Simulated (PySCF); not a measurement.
Ionisation of 1,3,5-trioxane

Parent: 1,3,5-trioxane, `C1OCOCO1` (C3H6O3). Atom numbers as in the mapped SMILES `[CH2:1]1[O:2][CH2:3][O:4][CH2:5][O:6]1`. These are map numbers, not IUPAC locants.

Energies: ωB97X-D3(BJ)/ma-def2-TZVP (PySCF, density fitting, integration grid level 2) on PBE0-D3(BJ)/def2-SVP structures. The prefix ma- adds one diffuse s and one diffuse p function on all atoms but H. ωB97X-D3(BJ) is ωB97X-V with D3(BJ) in place of VV10. Zero-point and thermal terms (298.15 K, 1 bar) come from unscaled PBE0-D3(BJ)/def2-SVP harmonic frequencies, with soft modes damped to free rotors in the entropy.

Frontier levels of the parent: HOMO -10.13 eV, LUMO 1.21 eV.

Oxidation to the radical cation:
| Item | Value |
| --- | --- |
| Vertical ionisation energy (electronic) | 10.15 eV |
| Adiabatic ionisation energy (with zero-point energy) | 9.74 eV |
| Adiabatic, electronic part | 9.89 eV |
| Vertical gap at the product's structure | 9.32 eV |
| Inner reorganisation energy (four-point) | 836 meV |
| Relaxation of product / of parent | 261 / 575 meV |
| ⟨S²⟩ of the product | 0.755 |
| Largest spin populations | O4 0.30, O2 0.30, H (on C3) 0.14, H (on C3) 0.11 |
| Largest changes of atomic charge | O2 0.20, O4 0.19, H (on C3) 0.16, H (on C3) 0.10 |
| Distances that move most (Å) | O2–C3 1.401 → 1.352; C3–O4 1.394 → 1.352; C5–O6 1.400 → 1.373; C3–H 1.099 → 1.124 |
| Potential in DMSO | 7.23 V absolute, 2.70 V against Fc+/Fc computed at 4.53 V (solvation -20 → -258 kJ/mol) |

Solvents are IEF-PCM continua (electrostatics only, gas-phase structures); absolute potentials refer to an electron at rest in vacuum. Fc+/Fc in DMSO, 4.53 V, is ωB97X-D3(BJ)/ma-def2-TZVP on PBE0-D3(BJ)/def2-SVP structures with GFN2-xTB thermal terms. Benchmark calculations put it near 5.0 V in acetonitrile and DMSO, so it is about 0.5 V low, and the value against it can read up to that much too high.

Adiabatic ionisation energy: the gap is larger than usual, and may come from another state, site, conformer or species, from an onset or band maximum that doesn't mark the energy named, from the functional or basis, or from an outlying measurement.

Measured values (NIST Chemistry WebBook, evaluated or the median of agreeing entries): adiabatic ionisation energy 10.30 eV (computed 9.74, difference -0.56).

The PySCF run behind this (12 atoms in its input) took 15 min (wall time) on one thread of Arm Neoverse V1, with a peak memory of 1.2 GiB. The host was shared with other jobs, which can slow a run.
